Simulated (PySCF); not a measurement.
PySCF input:

```python
from pyscf import gto, scf, dft

mol = gto.M(
    atom='''
    P    -0.00494663   -0.00315703    0.11662516
    H     0.03811855    1.04938416   -0.84687971
    H     0.03608089   -1.00202865   -0.90249773
    ''',
    basis='def2-tzvpd',
    charge=1,
    spin=0,
    verbose=4,
)

mf = dft.RKS(mol, xc='m06l').density_fit(auxbasis='def2-universal-jkfit')
mf.grids.level = 4
mf.conv_tol = 1e-9
mf.max_cycle = 100
mf.max_memory = 1500
mf.kernel()
if not mf.converged:
    mf = mf.newton()
    mf.kernel(mf.make_rdm1())
mf.analyze()
```

### Question
Which total energy does the run end on?

### Answer
-342.14534 Eh (M06-L/def2-TZVPD).
